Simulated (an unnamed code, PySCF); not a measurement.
Breaking the O3–H5 bond in CH2O2 (SMILES O=CO) (multiplicity 1 held, fragments rigid). Energies count from the point at 0.972 Å.
Geometry at that point (charge 0, multiplicity 1):
| atom | x (Å) | y (Å) | z (Å) |
|---|---|---|---|
| O | -0.6135 | 0.9760 | 0.1578 |
| C | -0.3736 | -0.1900 | 0.0351 |
| O | 0.8480 | -0.7119 | -0.1686 |
| H | -1.1167 | -0.9967 | 0.0714 |
| H | 1.4829 | 0.0235 | -0.1960 |

R- and RO- levels are restricted; in cc, def2 and unpolarised 6-31G sets they are followed outwards from rest. Active spaces are followed from a long bond inwards. Levels need not reach the same state.

Frozen-core correlation. Rows in 6-31G* carry no dispersion term and start afresh at each structure (6-31G* with six Cartesian d functions).

The values were computed with the unnamed code with Gaussian orbitals; PySCF for 6-31G* rows. Values without a source in brackets are computed.

Question: Estimate the energy at R = 3.110 Å that FIC-MRCISD+Q on CASSCF(4,3)/cc-pVTZ returns for this input.

Answer: 5.17 eV

Question: Give the energy at R = 3.110 Å at the level R-HF/6-31G*.

Answer: 9.35 eV

Question: What energy at R = 3.110 Å does R-B3LYP/cc-pVTZ give?

Answer: 6.77 eV

Doubts at one or more of the structures used: a restricted determinant that unrestricted orbitals would lower (R-HF/6-31G*, R-B3LYP/cc-pVTZ); active orbitals that take no part (FIC-MRCISD+Q on CASSCF(4,3)/cc-pVTZ).
